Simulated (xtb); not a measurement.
C2H5O, charge -1, quintet, geometry from GFN2-xTB of the parent state (a higher spin typed on purpose: for a closed-shell molecule this is an excited state); xtb with GFN2-xTB.

Input for xtb:
```
$ xtb mol.xyz --gfn 2 --chrg -1 --uhf 4 --json

# file mol.xyz
8

C      1.14079889    -0.41047783    -0.00910137
C     -0.15104036     0.49608328    -0.00011144
O     -1.28599144    -0.12785782     0.01201976
H      0.01912236     1.20779716     0.90182864
H      0.00273178     1.20239996    -0.90920924
H      2.05088849     0.19671438    -0.01914757
H      1.14631297    -1.04620846     0.87611273
H      1.13032475    -1.05147317    -0.89046572
```

Q: What does xtb print? Leave out banner, timings and long lists.

A: 
```
   ID    Z sym.   atoms
    1    6 C      1, 2
    2    8 O      3
    3    1 H      4-8

           -------------------------------------------------
          |                Calculation Setup                |
           -------------------------------------------------

           -------------------------------------------------
          |                 G F N 2 - x T B                 |
           -------------------------------------------------

          ...................................................
          :                      SETUP                      :
          :.................................................:
          :  # basis functions                  17          :
          :  # atomic orbitals                  17          :
          :  # shells                           11          :
          :  # electrons                        20          :
          :  max. iterations                   250          :
          :  Hamiltonian                  GFN2-xTB          :
          :  restarted?                      false          :
          :  GBSA solvation                  false          :
          :  PC potential                    false          :
          :  electronic temp.          300.0000000     K    :
          :  accuracy                    1.0000000          :
          :  -> integral cutoff          0.2500000E+02      :
          :  -> integral neglect         0.1000000E-07      :
          :  -> SCF convergence          0.1000000E-05 Eh   :
          :  -> wf. convergence          0.1000000E-03 e    :
          :  Broyden damping             0.4000000          :
          :  net charge                         -1          :
          :  unpaired electrons                  4          :
          ...................................................

 iter      E             dE          RMSdq      gap      omega  full diag
   1    -10.0933449 -0.100933E+02  0.470E+00    0.13       0.0  T
   2    -10.1270754 -0.337305E-01  0.462E+00    0.26       1.0  T
   3    -10.2080799 -0.810045E-01  0.283E+00    0.29       1.0  T
   4    -10.2043041  0.377578E-02  0.215E+00    0.28       1.0  T
   5    -10.2079431 -0.363903E-02  0.433E-01    0.29       1.0  T
   6    -10.2089548 -0.101164E-02  0.217E-01    0.28       1.0  T
   7    -10.2090314 -0.765935E-04  0.118E-01    0.28       1.0  T
   8    -10.2090360 -0.465067E-05  0.124E-02    0.29       2.8  T
   9    -10.2090357  0.336633E-06  0.835E-03    0.29       4.2  T
[...]
         :: total energy             -10.111218619093 Eh    ::
[...]
     3   8 O        0.855    -0.407    21.826     6.264
     4   1 H        0.908    -0.085     5.060     3.519
     5   1 H        0.908    -0.085     5.060     3.519
     6   1 H        0.924    -0.128     6.653     4.034
     7   1 H        0.925    -0.051     4.126     3.177
     8   1 H        0.925    -0.051     4.126     3.177

 Mol. C6AA /au·bohr⁶  :        637.372710
 Mol. C8AA /au·bohr⁸  :      12221.609158
 Mol. α(0) /au        :         37.302545

Wiberg/Mayer (AO) data.
largest (>0.10) Wiberg bond orders for each atom

 ---------------------------------------------------------------------------
     #   Z sym  total        # sym  WBO       # sym  WBO       # sym  WBO
 ---------------------------------------------------------------------------
     1   6 C    3.369 --     7 H    0.953     8 H    0.953     6 H    0.845
                             2 C    0.362     3 O    0.154
     2   6 C    2.950 --     3 O    1.513     4 H    0.481     5 H    0.481
                             1 C    0.362
     3   8 O    1.958 --     2 C    1.513     1 C    0.154     4 H    0.122
                             5 H    0.122
     4   1 H    0.781 --     2 C    0.481     3 O    0.122     5 H    0.104
     5   1 H    0.781 --     2 C    0.481     3 O    0.122     4 H    0.104
     6   1 H    0.971 --     1 C    0.845
     7   1 H    0.996 --     1 C    0.953
     8   1 H    0.996 --     1 C    0.953
 ---------------------------------------------------------------------------

Topologies differ in total number of bonds
Writing topology from bond orders to xtbtopo.mol

molecular dipole:
                 x           y           z       tot (Debye)
 q only:        0.015      -0.095       0.000
   full:        0.048      -0.312       0.000       0.803
molecular quadrupole (traceless):
                xx          xy          yy          xz          yz          zz
 q only:       -4.276       0.354       1.632       0.062      -0.000       2.644
  q+dip:       -5.314      -0.156       2.056       0.078       0.005       3.258
   full:       -4.952      -0.684       1.681       0.076       0.011       3.271

           -------------------------------------------------
          | TOTAL ENERGY              -10.111218619093 Eh   |
          | GRADIENT NORM               0.739927666085 Eh/α |
          | HOMO-LUMO GAP               0.286738340131 eV   |
           -------------------------------------------------

normal termination of xtb
```
